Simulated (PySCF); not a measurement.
# BH3O− (SMILES [BH2-]O) at UB3LYP/STO-3G

Aim: the vertical doublet–quartet gap of BH3O− at UB3LYP/STO-3G, from 2 runs. The job is set up through a Python script.

Program for the calculation: PySCF 2.14.0.

8 further runs of the same task are left out: 8 set aside as unsound or not needed.

## Step 1: Starting point

BH3O−: 5 atoms, total charge -1, spin state doublet. SMILES: `[BH2-]O`. Geometry: relaxed at GFN2-xTB.

Bond lengths: B1–O2 1.527 Å, B1–H3 1.267 Å, B1–H4 1.267 Å, O2–H5 0.963 Å. Angles: B1–O2–H5 108.2°, O2–B1–H3 111.7°, O2–B1–H4 111.8°, H3–B1–H4 109.5°.

## Step 2: A single-point energy at UB3LYP/STO-3G

File run.py:

```python
from pyscf import gto, dft

mol = gto.M(
    atom='''
B     -1.055507    -0.442574     0.340755
O      0.482107     1.993037     0.529539
H      0.063646    -2.281523     1.389024
H     -1.555925    -1.001801    -1.932547
H      2.065679     1.732860    -0.326790
''',
    unit='bohr',
    verbose=3,
    basis='sto-3g',
    spin=1,
    charge=-1,
    max_memory=1860,
)

ks = dft.UKS(mol, xc='b3lyp')
ks.conv_tol = 1e-10
ks.grids.level = 5
ks.kernel()
if not ks.converged:
    ks = ks.newton().run(ks.mo_coeff, ks.mo_occ)

e_final = ks.e_tot
print('E(%s) = %.9f' % ('B3LYP', e_final))
```

Launch:

```console
$ OMP_NUM_THREADS=1 python run.py
```

Standard output:

```text
WARN: HOMO -0.0493059890371603 >= LUMO -0.0493059890371599

converged SCF energy = -100.301380018986  <S^2> = 0.75163498  2S+1 = 2.0016343
E(B3LYP) = -100.301380019
```

It took 2.8 s on 1 thread of Intel Xeon 6975P-C (Granite Rapids), shared host; peak memory 0.18 GiB.

## Step 3: The quartet at the same level

File run.py:

```python
from pyscf import gto, dft

mol = gto.M(
    atom='''
B     -1.055507    -0.442574     0.340755
O      0.482107     1.993037     0.529539
H      0.063646    -2.281523     1.389024
H     -1.555925    -1.001801    -1.932547
H      2.065679     1.732860    -0.326790
''',
    spin=3,
    basis='sto-3g',
    verbose=3,
    unit='bohr',
    charge=-1,
    max_memory=1860,
)

mf = dft.UKS(mol)
mf.xc = 'b3lyp'
mf.conv_tol = 1e-10
mf.grids.level = 5
mf.kernel()
if not mf.converged:
    mf = mf.newton().run(mf.mo_coeff, mf.mo_occ)

e_tot = mf.e_tot
print('E(%s) = %.9f' % ('B3LYP', e_tot))
```

Launch:

```console
$ OMP_NUM_THREADS=1 python run.py
```

Standard output:

```text
WARN: HOMO 0.230173038811195 >= LUMO -0.274271312119577

WARN: HOMO 0.723774217690292 >= LUMO 0.495318591960921

WARN: HOMO 0.604587491029488 >= LUMO 0.300226866766411

WARN: HOMO 0.577961188126898 >= LUMO 0.300464098731379

WARN: HOMO 0.560399214167363 >= LUMO 0.294734790695716

WARN: HOMO 0.553257067709765 >= LUMO 0.292701536007837

WARN: HOMO 0.555143358035893 >= LUMO 0.293596039329877

WARN: HOMO 0.555050844534435 >= LUMO 0.293717078275744

WARN: HOMO 0.555084220890007 >= LUMO 0.293730662667001

WARN: HOMO 0.555088138352998 >= LUMO 0.29373199305489

WARN: HOMO 0.555088967285909 >= LUMO 0.29373282220416

WARN: HOMO 0.55508896869935 >= LUMO 0.293732795538561

converged SCF energy = -99.9382534538028  <S^2> = 3.7508511  2S+1 = 4.0004255
E(B3LYP) = -99.938253454
```

Wall time 2.9 s (1 thread of Intel Xeon 6975P-C (Granite Rapids), shared host); peak memory 0.18 GiB.

## Step 4: Summary of results

At UB3LYP/STO-3G:

| quantity | value |
| --- | --- |
| doublet: total energy | -100.30138 Eh |
| doublet: HOMO energy (highest over α and β) | 7.53 eV |
| doublet: LUMO energy (lowest over α and β) | 12.96 eV |
| doublet: ⟨S²⟩ | 0.752 |
| quartet: total energy | -99.93825 Eh |
| quartet: HOMO energy (highest over α and β) | 15.10 eV |
| quartet: ⟨S²⟩ | 3.751 |
| vertical energy of the quartet above the doublet | 9.881 eV |

What this shows: At this shape the quartet lies 9.88 eV (953 kJ/mol) above the doublet. For an anion a state so high probably lies above electron detachment. In a minimal basis such a difference can be off by several eV, whatever the method. Mulliken charges (doublet) run from -0.43 on O2 to +0.08 on H5. The HOMO (doublet) lies at positive energy, 7.53 eV; only total energies tell whether the electron is bound. Mulliken charges (quartet) run from -0.29 on B1 to -0.11 on O2; they depend strongly on the basis. The HOMO (quartet) lies at positive energy, 15.10 eV; only total energies tell whether the electron is bound.
